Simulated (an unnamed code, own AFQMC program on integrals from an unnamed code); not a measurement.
The Al3–N2 bond of CH5AlFN, singlet, worked out

```xyz
9

C    -0.2414    0.6727   -1.0650
N    -0.4855   -0.2859   -0.0102
Al    0.5482   -0.7388    1.3484
F     2.0282    0.0197    1.4793
H    -0.9864    1.4895   -1.0789
H     0.7453    1.1408   -0.9288
H    -0.2429    0.2103   -2.0693
H    -1.3900   -0.7393   -0.1031
H     0.1130   -1.8154    2.4104
```

The molecule and both fragments are relaxed with PBE0/def2-SVP; the fragments keep their bonds.

Basis def2-TZVP. Only valence electrons are correlated. The unnamed code and our own AFQMC program on the same integrals; the CISD trial comes from CCSD amplitudes, and released means the phaseless constraint is let go. Uncertainties: one standard error, sampling alone.

Total energies in eV. CBS is CCSD(T) at the limit of def2-TZVPP/QZVPP (extrapolated itself); the highest rung of each member is named.

Cautions: CH₅AlFN (singlet): the released value is read at 0.60 1/Eh with a noise of 12 meV, more than in the cases checked (meV from the phaseless value at times in 1/Eh: 0 ± 7 at 0.20, -9 ± 9 at 0.40, -12 ± 12 at 0.60).

```tsv
member	count	CCSD(T)/def2-TZVP	highest rung in def2-TZVP	which	CCSD(T)/CBS
AlHF, doublet	+1	-9315.9397	-9315.9597	CCSDT(Q)	-9317.7802
CH4N (doublet)	+1	-2585.5943	-2585.6271	CCSDT(Q)	-2587.1160
CH₅AlFN, singlet	-1	-11906.0432	-11906.0871 ± 0.0123	released AFQMC	-11909.5286
```

Q: Work out the best estimate of the bond energy: the CCSD(T)/CBS difference plus the step from CCSD(T) to the highest rung.

A: Sums with the counts: CCSD(T)/CBS 4.6324 eV, highest rung 4.5003 eV, CCSD(T)/def2-TZVP 4.5092 eV. The step is 4.5003 − 4.5092 = -0.0089 eV, so the best estimate is 4.6324 + (-0.0089) = 4.6235 eV = 106.6 kcal/mol, with sampling noise 0.012 eV. The step is under twice that noise, so its sign is open. The basis set is worth 0.123 eV of it. Zero-point, core-correlation and spin–orbit terms aren't in it. Past Ne the Hartree–Fock part of each CBS total tends to overshoot, since the cores don't follow the formula; that largely cancels in the difference.

Best estimates are given only where the step beyond CCSD(T) is under 0.3 eV and no member's determinant is very poor (T1 over 0.05, or 0.07 for open shells, ⟨S²⟩ too high by 0.3, two states mixed), so the hardest cases are missing from such tables.

CCSDT and higher add their correlation energy to the determinant of the CCSD(T) run, since their own runs factorise the integrals more tightly (a shift of under 2 meV). Each member of a difference takes its own highest rung, so a best estimate needn't equal the limit plus the step of one row. A walk keeps the symmetry of its determinant, which the program's search chose and which needn't be the lowest solution, so a lower state of the same spin and another symmetry isn't excluded. Released energies are given only where the last usable release times agree within the noise; a slower fall can still hide under it.

Timing, on AMD EPYC 7R13 (Zen 3): PBE/def2-TZVP in the unnamed code (2 runs, 3 to 9 atoms), 1.2 to 6.5 s each on one thread; PBE0/def2-TZVP in the unnamed code (2 runs, 3 to 9 atoms), 1.2 to 8 s each on one thread; CCSDT(Q)/def2-TZVP in the unnamed code (3 atoms), 11 s on one NVIDIA H100 GPU, with one thread; CCSD(T)/def2-TZVP in the unnamed code (2 runs, 3 to 9 atoms), 12 to 16 s each on one NVIDIA H100 GPU, with one thread. The hosts and some GPUs were shared, so the times are rough. The unnamed code was a development build.
